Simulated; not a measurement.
Input:

Input:
```yaml
crystal:
  periodic: [false, false, false]
  atoms:
    - {symbol: C, position_ang: [1.04927885, -0.58527834, 0.04637878]}
    - {symbol: C, position_ang: [-0.00995392, 0.50709806, 0.03465196]}
    - {symbol: O, position_ang: [-1.29849738, 0.08458737, -0.10215282]}
    - {symbol: H, position_ang: [0.03307897, 1.12810814, 0.95086167]}
    - {symbol: H, position_ang: [0.17606814, 1.24831543, -0.76718230]}
    - {symbol: H, position_ang: [2.04743003, -0.15600391, 0.15948807]}
    - {symbol: H, position_ang: [0.87458400, -1.27550716, 0.87275301]}
    - {symbol: H, position_ang: [1.02086827, -1.15252975, -0.88488227]}
basis:
  gaussian:
    orbitals: def2-TZVP
hamiltonian:
  xc: {name: wB97X-V}
magnetization: {spin_polarized: true, initial_magnetization: 1}
relax: {f_tol: 0.003, max_steps: 100}
```

Problem. What final total energy does it print?

Solution. -154.37958 Eh (wB97X-V/def2-TZVP). The basis has 123 functions. The molecule is the ethoxy radical, CH3CH2O, in its ²A″ state. The relaxation keeps the mirror plane of the starting geometry, so this is the energy of a Cs stationary point, which may be a saddle rather than a minimum.
